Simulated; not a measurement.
Input file:

```yaml
crystal:
  periodic: [false, false, false]
  atoms:
    - {symbol: Ge, position_ang: [0.043117, 0.002454, 0.327314]}
    - {symbol: N, position_ang: [-0.142149, -0.013689, -1.516555]}
    - {symbol: H, position_ang: [-0.643329, 1.319629, 0.767762]}
    - {symbol: H, position_ang: [-0.746105, -1.291202, 0.797564]}
    - {symbol: H, position_ang: [0.096876, 0.823341, -2.058361]}
    - {symbol: H, position_ang: [0.160588, -0.838387, -2.021177]}
basis:
  gaussian: {orbitals: "6-31G*"}
magnetization: {spin_polarized: false, initial_magnetization: 1}
correlation: {method: sc_nevpt2, electrons: outside_noble_gas, active_space: {window: {electrons: 3, orbitals: 3}, states: [{multiplicity: 2, irrep: 12, weights: [1]}]}}
accuracy: high
```

```sh
$ dft run in.yaml --threads 1 --pin off --events-out ev --progress --plain --max-ram 2393MiB
```

Question: What does the program do with this input?

Answer: Stopped by an error. The input was made wrong on purpose (irrep not in the group), so the run isn't a sound calculation of what was asked.
```
1172 factors; integrals over basis functions are off by at most 4.1e-9 eV
mean field evaluation 1: about -58007.5536 eV, gradient 2.8e1 eV
mean field evaluation 2: about -58007.5813 eV, gradient 2.8e1 eV
mean field evaluation 4: about -58009.4864 eV, gradient 3.2e0 eV
mean field evaluation 8: about -58009.5400 eV, gradient 3.7e-1 eV
mean field evaluation 16: about -58009.5416 eV, gradient 2.0e-8 eV
mean field -58009.54159370 eV, -2131.8113332889 hartree, gradient 2.0e-8 eV, S^2 0.750000; 0 other end points of the search recorded, 0 dependent functions left out
reference -58009.54159370 eV, -2131.8113332889 hartree; 22, 21 occupied and 36, 37 virtual orbitals, 1172 factors
Error: the irrep 12 is not accepted for these orbitals, which take A, or 1 to 1
```

The calculation behind this (6 atoms in its input) lasted 2.2 s of wall time on one thread of Arm Neoverse N1. The host was shared, so the time is rough. The program was a development build.
